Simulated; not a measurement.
The input, for the program:

```yaml
crystal:
  periodic: [false, false, false]
  atoms:
    - {symbol: C, position_ang: [-0.134510, 0.000000, 0.000000]}
    - {symbol: H, position_ang: [-0.497716, 1.027301, 0.000000]}
    - {symbol: H, position_ang: [-0.497716, -0.513650, 0.889668]}
    - {symbol: H, position_ang: [-0.497716, -0.513650, -0.889669]}
    - {symbol: H, position_ang: [0.878490, 0.000000, 0.000000]}
    - {symbol: H, position_ang: [2.217490, 0.000000, 0.000000]}
basis:
  gaussian: {orbitals: STO-3G}
magnetization: {spin_polarized: true, initial_magnetization: 1}
correlation: {method: ccsdt, electrons: all, diis_vectors: 4}
scf: {lower_state_search: light}
```

```sh
$ dft run in.yaml --threads 1 --pin off --events-out ev --progress --plain --max-ram 2393MiB
```

Q: Roughly how long does this take on 1 thread of Intel Xeon 6975P-C, shared host, and how much host memory?

A: 0.42 s wall and 0.17 GiB.

```
142 factors; integrals over basis functions are off by at most 2.2e-8 eV
mean field evaluation 1: about -1092.2822 eV, gradient 7.5e0 eV
mean field evaluation 2: about -1092.3364 eV, gradient 7.5e0 eV
mean field evaluation 4: about -1093.0976 eV, gradient 5.3e-1 eV
mean field evaluation 8: about -1093.0998 eV, gradient 4.6e-4 eV
mean field evaluation 16: about -1093.0998 eV, gradient 2.3e-6 eV
mean field -1093.09984592 eV, -40.1706784080 hartree, gradient 2.3e-6 eV, S^2 0.751960; 0 other end points of the search recorded, 0 dependent functions left out
reference -1093.09984592 eV, -40.1706784080 hartree; 6, 5 occupied and 4, 5 virtual orbitals, 142 factors
second order -1.49611050 eV of doubles, -0.00000000 eV of singles
cycle   1  -1.88509884 eV  change   -3.9e-1 eV  update   4.2e-2
cycle   2  -2.08216183 eV  change   -2.0e-1 eV  update   1.6e-2
cycle   3  -2.09113237 eV  change   -9.0e-3 eV  update   2.9e-3
cycle   4  -2.09229732 eV  change   -1.2e-3 eV  update   1.0e-3
cycle   5  -2.09195184 eV  change    3.5e-4 eV  update   3.1e-4
cycle   6  -2.09207866 eV  change   -1.3e-4 eV  update   7.7e-5
cycle   7  -2.09210119 eV  change   -2.3e-5 eV  update   2.6e-5
cycle   8  -2.09209427 eV  change    6.9e-6 eV  update   1.1e-5
cycle   9  -2.09208329 eV  change    1.1e-5 eV  update   3.7e-6
cycle  10  -2.09208312 eV  change    1.6e-7 eV  update   9.4e-7
Total energy: -1095.19192905 eV, -40.2475610448 hartree
```
